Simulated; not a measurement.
Born–Oppenheimer molecular dynamics of C$_{2}$H$_{5}$S (8 atoms, charge 0, multiplicity 2). It starts from a relaxed structure.

Computed with an electronic-structure code, UHF/6-31G.

| Property | Result |
| --- | --- |
| ensemble | NVT, Langevin thermostat |
| time step | 4 fs |
| steps asked | 40 |
| set temperature | 500 K |
| friction | 0.005 /fs |
| seed | 616065 |

First frame:

```xyz
8
Properties=species:S:1:pos:R:3
C -0.826 1.134 -0.726
S 0.890 0.663 -0.456
C 0.672 -0.926 0.508
H -1.590 0.773 -0.068
H -1.002 1.964 -1.377
H 0.141 -0.730 1.425
H 1.663 -1.288 0.730
H 0.143 -1.648 -0.092
```

Task: What does the run give?

Result: All steps were run.

```
steps done                                               : 40
time covered                                             : 160 fs
mean temperature over the second half                    : 795087 K
spread of the potential energy over the second half      : 0.0 meV per atom
mean potential energy of the second half above the start : 2452.5 meV per atom
```

The temperature shot up to 2e+06 K, far beyond the bath's, so the integration failed: the time step of 4 fs is too long for the fastest motions that this run met, and the later frames carry no physical meaning.

Task: What happens to the structure?

Result: Parted: C1–S2 1.80 → 37.49 Å, C1–H4 1.07 → 39.41 Å, C1–H5 1.07 → 272.75 Å, S2–C3 1.87 → 55.69 Å, C3–H6 1.08 → 42.68 Å, C3–H7 1.08 → 611.72 Å. It ends as C + C + H + H + H + H + H + S. Pairs count as bonded within 1.25 times the sum of covalent radii (0.12 Å more for H–H). Another seed would give other details.

Task: How do temperature and energy run in time?

Result: 
```
time (fs)    T (K)  potential energy less start (eV)
        0      438                             0.000
        8     3781                             2.410
       16   369925                            31.270
       24  2023177                            19.997
       32  1869967                            19.602
       40  1727877                            19.619
       48  1596354                            19.620
       56  1471072                            19.620
       64  1361478                            19.620
       72  1255289                            19.620
       80  1157226                            19.620
       88  1069055                            19.620
       96   985160                            19.620
      104   908326                            19.620
      112   835958                            19.620
      120   770447                            19.620
      128   709758                            19.620
      136   657552                            19.620
      144   605405                            19.620
      152   556973                            19.620
      160   513944                            19.620
```

The run took 120 s on 1 thread of Arm Neoverse V1 (shared host), peak memory 0.11 GiB.
